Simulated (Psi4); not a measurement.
# CH2BCl (SMILES B[C]Cl) at UDSD-PBEP86/aug-cc-pVDZ (density fitting for correlation)

Aim: the vertical electron affinity of CH2BCl at UDSD-PBEP86/aug-cc-pVDZ (density fitting for correlation), from 2 runs. 

The results are computed with Psi4 1.11.

1 further run of the same task is left out (set aside as unsound or not needed).

### Step 1. The system as given

The species is CH2BCl (5 atoms), meant as a triplet with charge 0. SMILES: `B[C]Cl`. The shape is that of a GFN2-xTB optimisation.

Bond lengths: B1–C2 1.474 Å, C2–Cl3 1.628 Å, B1–H4 1.177 Å, B1–H5 1.169 Å. Angles: B1–C2–Cl3 141.8°, C2–B1–H4 120.1°, C2–B1–H5 119.8°, H4–B1–H5 120.1°.

### Step 2. A single-point energy at UDSD-PBEP86/aug-cc-pVDZ (density fitting for correlation)

Contents of ch2bcl.json:

```json
{
  "schema_name": "qcschema_input",
  "schema_version": 1,
  "molecule": {
    "schema_name": "qcschema_molecule",
    "schema_version": 2,
    "symbols": ["B", "C", "Cl", "H", "H"],
    "geometry": [0.78268677, 0.26337113, -0.89293339, -0.9211281, 0.53078627, 1.29395217, -2.77908793, -1.1019371, 3.12367949, 1.08797202, -1.73017655, -1.8325997, 1.82955724, 2.03795624, -1.69211746],
    "molecular_charge": 0,
    "molecular_multiplicity": 3,
    "fix_symmetry": "c1"
  },
  "driver": "energy",
  "model": {
    "method": "dsd-pbep86",
    "basis": "aug-cc-pVDZ"
  },
  "keywords": {
    "reference": "uks",
    "puream": true,
    "e_convergence": 1e-09,
    "d_convergence": 1e-08,
    "scf_type": "pk",
    "dft_radial_points": 99,
    "dft_spherical_points": 590,
    "num_frozen_docc": 7,
    "maxiter": 200
  }
}
```

Command:

```
$ psi4 --qcschema ch2bcl.json -n 1 --memory 1600MB
```

stdout:

```text
[...]
  Running in c1 symmetry.
[...]
  Nuclear repulsion =   71.802307597696981
[...]
  Multiplicity = 3
[...]
  Nalpha       = 16
  Nbeta        = 14
[...]
    Number of basis functions: 91
[...]
   @UKS iter   1:  -523.41000112270228   -4.48369e-01   4.62287e-03 ADIIS/DIIS
[...]
   @UKS iter  14:  -523.57027037856085   -6.25278e-12   4.24361e-09 DIIS
[...]
   @S^2 Observed:                2.014902178E+00
[...]
    Orbital Energies [Eh]
    ---------------------
    Alpha Occupied:
       1A   -103.732771     2A    -10.953548     3A    -10.232615
       4A     -7.797533     5A     -7.794637     6A     -7.793490
       7A     -7.315233     8A     -1.121356     9A     -0.841351
      10A     -0.646505    11A     -0.544312    12A     -0.527234
      13A     -0.526247    14A     -0.454671    15A     -0.348464
      16A     -0.338031
    Alpha Virtual:
      17A      0.028604    18A      0.034322    19A      0.040108
      20A      0.046936    21A      0.071101    22A      0.086921
      23A      0.087810    24A      0.099313    25A      0.124244
[...]
  @UKS Final Energy:  -523.57027037856085
   => Energetics <=
    Nuclear Repulsion Energy =             71.8023075976969807
    One-Electron Energy =                -862.1158746871110452
    Two-Electron Energy =                 277.6501302532778368
    DFT Exchange-Correlation Energy =     -10.9068335424246694
    Empirical Dispersion Energy =           0.0000000000000000
    VV10 Nonlocal Energy =                  0.0000000000000000
    Total Energy =                       -523.5702703785609629
[...]
 Multipole Moments:
 ------------------------------------------------------------------------------------
     Multipole            Electronic (a.u.)      Nuclear  (a.u.)        Total (a.u.)
 ------------------------------------------------------------------------------------
 L = 1.  Multiply by 2.5417464519 to convert [e a0] to [Debye]
 Dipole X            :         -2.4553705            2.4036172           -0.0517533
 Dipole Y            :         -0.6222142            0.5550762           -0.0671379
 Dipole Z            :          2.8619490           -2.8168870            0.0450621
 Magnitude           :                                                    0.0960026
[...]
```

The result, in JSON:

```text
{
 "driver": "energy",
 "model": {
  "method": "dsd-pbep86",
  "basis": "aug-cc-pVDZ"
 },
 "success": true,
 "return_result": -523.7412166357198,
 "properties": {
  "calcinfo_nbasis": 91,
  "calcinfo_nmo": 91,
  "calcinfo_nalpha": 16,
  "calcinfo_nbeta": 14,
  "calcinfo_natom": 5,
  "nuclear_repulsion_energy": 71.80230759769698,
  "return_energy": -523.7412166357198,
  "scf_one_electron_energy": -862.115874687111,
  "scf_two_electron_energy": 277.65013025327784,
  "scf_xc_energy": -10.90683354242467,
  "scf_dipole_moment": [-0.05175333986320263, -0.0671379421119972, 0.04506207389137051],
  "scf_total_energy": -523.5702703785608,
  "scf_iterations": 14
 }
}
```

Wall time 17 s (1 thread of Intel Xeon 6975P-C (Granite Rapids), shared host); peak memory 0.81 GiB.

### Step 3. The doublet anion at the same level

Contents of ch2bcl.in:

```
memory 1600 MB

molecule {
  -1 2
  B      0.414180     0.139370    -0.472520
  C     -0.487440     0.280880     0.684730
  Cl    -1.470630    -0.583120     1.652980
  H      0.575730    -0.915570    -0.969770
  H      0.968160     1.078440    -0.895430
  units angstrom
  symmetry c1
  no_reorient
  no_com
}

set basis aug-cc-pVDZ
set reference uks
set puream true
set e_convergence 1e-09
set d_convergence 1e-08
set scf_type pk
set dft_radial_points 99
set dft_spherical_points 590
set num_frozen_docc 7
set maxiter 200

energy('dsd-pbep86')
```

Command:

```
$ psi4 -n 1 ch2bcl.in ch2bcl.out
```

ch2bcl.out:

```text
[...]
  Running in c1 symmetry.
[...]
  Nuclear repulsion =   71.802307569803261
[...]
  Multiplicity = 2
[...]
  Nalpha       = 16
  Nbeta        = 15
[...]
    Number of basis functions: 91
[...]
   @UKS iter   1:  -523.37310951534278   -4.11477e-01   5.96685e-03 DIIS/ADIIS
[...]
   @UKS iter  18:  -523.60524763760020   -1.39835e-11   8.32269e-09 DIIS
[...]
   @S^2 Observed:                8.551296673E-01
[...]
    Orbital Energies [Eh]
    ---------------------
    Alpha Occupied:
       1A   -103.510920     2A    -10.680523     3A    -10.011084
       4A     -7.576409     5A     -7.572713     6A     -7.571551
       7A     -7.041464     8A     -0.889378     9A     -0.570163
      10A     -0.402490    11A     -0.308429    12A     -0.288640
      13A     -0.278718    14A     -0.221163    15A     -0.091922
      16A     -0.068673
    Alpha Virtual:
      17A      0.145057    18A      0.158715    19A      0.162335
      20A      0.163037    21A      0.195128    22A      0.211911
      23A      0.224143    24A      0.269067    25A      0.280428
[...]
  @UKS Final Energy:  -523.60524763760020
   => Energetics <=
    Nuclear Repulsion Energy =             71.8023075698032613
    One-Electron Energy =                -869.1823939260054885
    Two-Electron Energy =                 284.7500049604468586
    DFT Exchange-Correlation Energy =     -10.9751662418448621
    Empirical Dispersion Energy =           0.0000000000000000
    VV10 Nonlocal Energy =                  0.0000000000000000
    Total Energy =                       -523.6052476376002005
[...]
 Multipole Moments:
 ------------------------------------------------------------------------------------
     Multipole            Electronic (a.u.)      Nuclear  (a.u.)        Total (a.u.)
 ------------------------------------------------------------------------------------
 L = 1.  Multiply by 2.5417464519 to convert [e a0] to [Debye]
 Dipole X            :         46.2986071          -45.9403004            0.3583068
 Dipole Y            :         13.7831778          -13.9235777           -0.1403999
 Dipole Z            :        -53.3638448           52.8768803           -0.4869645
 Magnitude           :                                                    0.6206692
[...]
```

Wall time 21 s (1 thread of Intel Xeon 6975P-C (Granite Rapids), shared host); peak memory 0.81 GiB.

### Step 4. Summary of results

At UDSD-PBEP86/aug-cc-pVDZ (density fitting for correlation), 7 core orbitals frozen:

| quantity | value |
| --- | --- |
| triplet CH2BCl: total energy | -523.74122 Eh |
| triplet CH2BCl: HOMO energy (SCF part's orbitals) (highest over α and β) | -9.20 eV |
| triplet CH2BCl: LUMO energy (SCF part's orbitals) (lowest over α and β) | -1.11 eV |
| triplet CH2BCl: ⟨S²⟩ | 2.015 |
| doublet anion: total energy | -523.80147 Eh |
| doublet anion: HOMO energy (SCF part's orbitals) (highest over α and β) | -0.87 eV |
| doublet anion: LUMO energy (SCF part's orbitals) (lowest over α and β) | 3.95 eV |
| doublet anion: ⟨S²⟩ | 0.855 |
| vertical electron affinity (to the doublet anion) | 1.640 eV |

At fixed nuclei the extra electron is bound by 1.64 eV (38 kcal/mol). ⟨S²⟩ (doublet anion) is 0.86 where a pure doublet has 0.75: the reference is spin-contaminated.
